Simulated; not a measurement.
Someone proposes this structure and relaxes it. C3H4 (intended: SMILES C1=CC1), every atom displaced at random, sigma 0.45 A.

```xyz
7

C     -0.3907     0.7687    -0.6880
C     -0.5845    -0.5083     0.6021
C     -0.0001    -0.2048    -0.5661
H     -0.4931     2.0028     0.1667
H     -1.1498    -1.5528    -0.2267
H      1.3680    -0.3606     1.5519
H      1.2501    -0.1450    -0.8399
```
Charge 0, spin multiplicity 1.

Describe the outcome of relaxing it with PBE/def2-TZVP, restricted.

After 14 energy evaluations the energy has fallen by 342.4 kcal/mol and it is the intended molecule with like atoms exchanged. Against the start: Newly counted as bonds: C1–C2 (1.83 → 1.51 Å), C1–H4 (1.50 → 1.08 Å), C2–H5 (1.45 → 1.10 Å), C2–H6 (2.18 → 1.10 Å). The end point (C2v): minimum.

Final geometry:
```xyz
7

C     -0.2781     0.8305    -0.1184
C     -0.1852    -0.5416     0.5057
C      0.5690     0.0203    -0.6760
H     -0.7565     1.8023    -0.0778
H     -0.9907    -1.2686     0.3389
H      0.3290    -0.6661     1.4676
H      1.3123    -0.1768    -1.4399
```

Another start of this set ends 19.3 kcal/mol lower at this level (C#CC; C3v). Bonds are judged by distance (1.2 times the sum of covalent radii, 1.32 for bridging hydrogen, 1.5 where pieces are held stiffly; atoms across a flat four-ring of two O, N, S or halogen bridges, and doubly bridged s-block atoms, are not joined).
